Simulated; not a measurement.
Nudged elastic band run: CH7OSi

input.yaml

```yaml
crystal:
  periodic: [false, false, false]
  atoms:
    - { symbol: H, position_ang: [-0.198429, 0.561229, -1.433485] }
    - { symbol: C, position_ang: [0.214026, -0.462414, -1.177185] }
    - { symbol: O, position_ang: [-0.280265, -0.932866, 0.062235] }
    - { symbol: Si, position_ang: [-0.079262, -0.101759, 1.514892] }
    - { symbol: H, position_ang: [-0.796498, 2.075118, -1.640374] }
    - { symbol: H, position_ang: [-0.103234, -1.157806, -1.980974] }
    - { symbol: H, position_ang: [1.326143, -0.379523, -1.192188] }
    - { symbol: H, position_ang: [-0.697311, 1.268342, 1.434419] }
    - { symbol: H, position_ang: [1.379205, 0.052891, 1.855426] }
    - { symbol: H, position_ang: [-0.764477, -0.923112, 2.557232] }
magnetization:
  spin_polarized: true
  initial_magnetization: 1
basis:
  gaussian: { orbitals: def2-SVP }
hamiltonian:
  xc: blyp
  dispersion: d4
neb:
  order_check: false
  images: 4
  f_tol: 0.05
  max_iterations: 60
  climbing: false
  final_atoms:
    - { symbol: H, position_ang: [-0.59408408, 1.57149626, -2.16610806] }
    - { symbol: C, position_ang: [0.27184654, -0.71350338, -0.9443598] }
    - { symbol: O, position_ang: [-0.29427873, -1.06998679, 0.24589658] }
    - { symbol: Si, position_ang: [-0.01365827, -0.27957919, 1.72717218] }
    - { symbol: H, position_ang: [-0.75716925, 2.21386049, -2.5580833] }
    - { symbol: H, position_ang: [-0.04297738, -1.31766835, -1.80750009] }
    - { symbol: H, position_ang: [1.2475626, -0.1959547, -0.94300849] }
    - { symbol: H, position_ang: [-0.59182555, 1.10437362, 1.70125776] }
    - { symbol: H, position_ang: [1.46386085, -0.19542658, 1.98481726] }
    - { symbol: H, position_ang: [-0.68937871, -1.11751137, 2.75991397] }
  initial_path:
    images:
      - { positions_ang: [[-0.198429, 0.561229, -1.433485], [0.214026, -0.462414, -1.177185], [-0.280265, -0.932866, 0.062235], [-0.079262, -0.101759, 1.514892], [-0.796498, 2.075118, -1.640374], [-0.103234, -1.157806, -1.980974], [1.326143, -0.379523, -1.192188], [-0.697311, 1.268342, 1.434419], [1.379205, 0.052891, 1.855426], [-0.764477, -0.923112, 2.557232]] }
      - { positions_ang: [[-0.19966769, 0.65842563, -1.44205018], [0.20809232, -0.47872487, -1.16884691], [-0.26941687, -0.88021166, 0.07396178], [-0.08286341, -0.07801216, 1.51814064], [-0.674777, 1.9385549, -1.60867255], [-0.17091906, -1.14731677, -1.95163685], [1.30894713, -0.40976262, -1.20924308], [-0.75794536, 1.24431356, 1.4675473], [1.35452339, 0.13666362, 1.83384214], [-0.71607547, -0.98382962, 2.48695573]] }
      - { positions_ang: [[-0.20090639, 0.75562225, -1.45061537], [0.20215865, -0.49503575, -1.16050882], [-0.25856873, -0.82755732, 0.08568856], [-0.08646481, -0.05426533, 1.52138927], [-0.553056, 1.8019918, -1.5769711], [-0.23860411, -1.13682754, -1.9222997], [1.29175126, -0.44000224, -1.22629817], [-0.81857972, 1.22028512, 1.5006756], [1.32984179, 0.22043624, 1.81225827], [-0.66767393, -1.04454723, 2.41667945]] }
      - { positions_ang: [[-0.2800374, 0.95767571, -1.59713998], [0.21372276, -0.54525363, -1.11394378], [-0.26137148, -0.85498148, 0.12242087], [-0.07334407, -0.08982936, 1.56384531], [-0.54519025, 1.8297403, -1.76051296], [-0.22655279, -1.16880001, -1.88760492], [1.27603518, -0.40328858, -1.17646226], [-0.79748263, 1.18749144, 1.55404335], [1.34677296, 0.17077273, 1.83813652], [-0.65265427, -1.08342711, 2.45721585]] }
      - { positions_ang: [[-0.43706074, 1.26458598, -1.88162402], [0.24278465, -0.6293785, -1.02915179], [-0.27782511, -0.96248413, 0.18415872], [-0.04350117, -0.18470428, 1.64550874], [-0.65117975, 2.02180039, -2.15929813], [-0.13476509, -1.24323418, -1.8475525], [1.26179889, -0.29962164, -1.05973538], [-0.69465409, 1.14593253, 1.62765056], [1.4053169, -0.01232693, 1.91147689], [-0.67101649, -1.10046924, 2.60856491]] }
      - { positions_ang: [[-0.59408408, 1.57149626, -2.16610806], [0.27184654, -0.71350338, -0.9443598], [-0.29427873, -1.06998679, 0.24589658], [-0.01365827, -0.27957919, 1.72717218], [-0.75716925, 2.21386049, -2.5580833], [-0.04297738, -1.31766835, -1.80750009], [1.2475626, -0.1959547, -0.94300849], [-0.59182555, 1.10437362, 1.70125776], [1.46386085, -0.19542658, 1.98481726], [-0.68937871, -1.11751137, 2.75991397]] }
```

Run as:

```bash
$ dft run input.yaml --threads 2 --pin off --max-ram 3072MiB --backend cpu --events-out ev --progress --plain --runs-dir out
```

Output, in part (warnings, iteration lines, the closing report on the highest movable image, with atoms numbered from 0):

```
NEB end point (image 0): max|allowed force component| = 1.811e-2 eV/Å (the criterion of neb.relax_end_points is 1.000e-2)
NEB end point (image 5): max|allowed force component| = 1.906e-2 eV/Å (the criterion of neb.relax_end_points is 1.000e-2)
NEB iter   1: max|band force component| = 2.042e0 eV/Å  barrier→ = 0.1954 eV  barrier← = 0.5380 eV  Δτ_max = 0.2000 Å  (170 SCF iters)
NEB iter   2: max|band force component| = 8.497e-1 eV/Å  barrier→ = 0.1025 eV  barrier← = 0.4451 eV  Δτ_max = 0.2000 Å  (124 SCF iters)
NEB iter   3: max|band force component| = 1.332e0 eV/Å  barrier→ = 0.0674 eV  barrier← = 0.4100 eV  Δτ_max = 0.0821 Å  (127 SCF iters)
NEB iter   4: max|band force component| = 9.686e-1 eV/Å  barrier→ = 0.0134 eV  barrier← = 0.3561 eV  Δτ_max = 0.1013 Å  (125 SCF iters)
NEB iter   5: max|band force component| = 4.311e-1 eV/Å  barrier→ = 0.0087 eV  barrier← = 0.3513 eV  Δτ_max = 0.0604 Å  (123 SCF iters)
NEB iter   6: max|band force component| = 1.154e-1 eV/Å  barrier→ = 0.0061 eV  barrier← = 0.3487 eV  Δτ_max = 0.0435 Å  (124 SCF iters)
NEB iter   7: max|band force component| = 9.105e-2 eV/Å  barrier→ = 0.0049 eV  barrier← = 0.3475 eV  Δτ_max = 0.0465 Å  (125 SCF iters)
NEB iter   8: max|band force component| = 1.130e-1 eV/Å  barrier→ = 0.0047 eV  barrier← = 0.3473 eV  Δτ_max = 0.0233 Å  (119 SCF iters)
NEB iter   9: max|band force component| = 5.053e-2 eV/Å  barrier→ = 0.0043 eV  barrier← = 0.3469 eV  Δτ_max = 0.0095 Å  (120 SCF iters)
NEB iter  10: max|band force component| = 4.232e-2 eV/Å  barrier→ = 0.0038 eV  barrier← = 0.3464 eV  Δτ_max = 0.0000 Å  (214 SCF iters)
Total energy: -11067.32910360 eV, -406.7168428521 hartree
Atom 0 at    -0.247160     0.600326    -1.497949 Å, force     0.022414    -0.044399     0.018102 eV/Å
Atom 1 at     0.196052    -0.397151    -1.146503 Å, force    -0.034152     0.039669    -0.017435 eV/Å
Atom 2 at    -0.391131    -0.834494     0.060713 Å, force     0.027771     0.004993    -0.000649 eV/Å
Atom 3 at    -0.079273    -0.123435     1.559005 Å, force    -0.005429    -0.007435    -0.000065 eV/Å
Atom 4 at    -0.789904     1.922809    -1.977381 Å, force    -0.000589     0.002867     0.005826 eV/Å
Atom 5 at    -0.012212    -1.138519    -1.944651 Å, force    -0.006073     0.001271    -0.000904 eV/Å
Atom 6 at     1.298050    -0.245607    -1.066589 Å, force     0.002228    -0.005165    -0.004062 eV/Å
Atom 7 at    -0.621858     1.277331     1.627919 Å, force    -0.001599     0.000450    -0.005951 eV/Å
Atom 8 at     1.403396    -0.074287     1.813090 Å, force    -0.000801     0.004272     0.006172 eV/Å
Atom 9 at    -0.756063    -0.986875     2.572345 Å, force    -0.003770     0.003478    -0.001035 eV/Å
Dipole moment:     0.170448     0.016182    -0.016486 e Å
```

The run converged. The top lies less than 8 meV above the higher end, about what the thresholds resolve: that end is a shoulder or a very shallow well. No image climbed, so the highest image needn't sit at the top of the path.

Final band (atoms are numbered from 1 in the order of the input):

| image | path coordinate (Å) | energy (eV) | H1–C2 (Å) | H1–H5 (Å) |
| --- | --- | --- | --- | --- |
| 0 | 0.00 | 0.000 | 1.13 | 1.64 |
| 1 | 0.53 | 0.004 | 1.15 | 1.51 |
| 2 | 1.07 | -0.159 | 1.78 | 0.85 |
| 3 | 1.60 | -0.319 | 2.31 | 0.77 |
| 4 | 2.13 | -0.341 | 2.67 | 0.77 |
| 5 | 2.67 | -0.343 | 2.73 | 0.77 |

Time of the run: 52 s on 2 threads of Intel(R) Xeon(R) Platinum 8488C (Sapphire Rapids) (shared host), peak memory 0.16 GiB.
